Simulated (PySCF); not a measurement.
## Spin-rotation constants: `InChI=1S/C4H9O/c1-4(2,3)5/h1-3H3/q-1`, charge -1

Cartesian coordinates in Å; atom numbers follow the order of the lines, from 1:
```xyz
14

C     1.2585    0.0307   -0.7328
C     0.2346   -0.1143    0.4686
C    -0.8040   -1.2138   -0.0061
C    -0.5814    1.2448    0.4806
O     0.8044   -0.3919    1.6096
H     0.7582    0.2595   -1.6766
H     1.9672    0.8254   -0.5042
H     1.8147   -0.8994   -0.8412
H    -1.2657   -0.9596   -0.9629
H    -1.5827   -1.3189    0.7479
H    -0.2923   -2.1704   -0.1008
H     0.0910    2.0630    0.7346
H    -1.0485    1.4538   -0.4846
H    -1.3545    1.1906    1.2458
```

Total charge -1.

Method used: GIAO PBE/aug-pcSseg-1 magnetisability, rotational g tensor and spin-rotation constants, non-relativistic, gas phase (PySCF 2.14.0). Geometry: GFN2-xTB.

For an ion the centre-of-mass motion in the field is neglected. The gap is small, so the large paramagnetic part is uncertain. The highest occupied orbital is unbound at this level, so the values depend on the basis.

Question: Give the nuclear spin-rotation constants along the inertial axes (H = +C I·J) beside the isotropic shieldings.

Answer: Rotational constants 4.7868, 4.7864, 4.5603 GHz. A star marks the isotopologue with that one atom substituted, in its own axes.
```csv
atom,isotope,Caa (kHz),Cbb (kHz),Ccc (kHz),mean (kHz),σ (ppm)
H6,1H,-0.419,-0.419,0.243,-0.198,29.4
H7,1H,-0.146,-0.146,-0.427,-0.239,31.3
H8,1H,-0.146,-0.146,-0.425,-0.239,31.3
H9,1H,-0.419,-0.419,0.243,-0.198,29.4
H10,1H,-0.146,-0.146,-0.425,-0.239,31.3
H11,1H,-0.146,-0.146,-0.426,-0.239,31.3
H12,1H,-0.146,-0.146,-0.426,-0.239,31.3
H13,1H,-0.419,-0.419,0.243,-0.198,29.4
H14,1H,-0.147,-0.147,-0.425,-0.239,31.3
C1,13C*,0.701,0.942,0.905,0.849,145.7
C2,13C*,1.367,1.367,0.793,1.176,102.2
O5,17O*,-0.526,-0.526,-1.080,-0.711,215.6
```
Where two moments of inertia are equal or nearly so, the constants along those axes are given as their average.
For the geometry as given, no vibrational averaging.

Question: How do the rotational constants and the g tensor change when H6, H7, H8, H9, H10, H11, H12, H13, H14 are replaced by deuterium?

Answer: Constants 3.8727, 3.8725, 3.4707 GHz; g -0.0448, -0.0447, -0.0215, against -0.0543, -0.0543, -0.0283 before.

Timing: the PySCF run behind this (14 atoms in its input) took 33 s of wall time on one thread of Arm Neoverse V2, with a peak memory of 0.62 GiB. The host was shared with other jobs.
